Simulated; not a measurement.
## How the elastic constant C44 of zinc-blende AlN (metastable phase) moves with the method

No measured value is used here.

| level (code) | value (GPa) | cell (Å³/atom) |
|---|---|---|
| LDA | [?] | 10.24 |
| BLYP | 183 | 10.83 |
| PBE | 178 | 10.67 |
| PBEsol | 179 | 10.49 |
| revPBE | 174 | 10.82 |
| RPBE | 173 | 10.87 |
| PBE-D3(BJ) | 182 | 10.45 |
| r²SCAN | 197 | 10.43 |
| r²SCAN+rVV10 | 197 | 10.39 |
| HSE06 | [?] | 10.40 |

Complete the blanks.


- LDA, value (GPa): 188
- HSE06, value (GPa): 195

PBE-D3(BJ): the dispersion coefficients are held fixed in the derivatives. Each level is taken at its own relaxed cell. Cutoffs and k meshes differ between the levels. The program's density-functional and Hartree–Fock values are scalar-relativistic unless marked +SOC, with PAW data made under PBE.
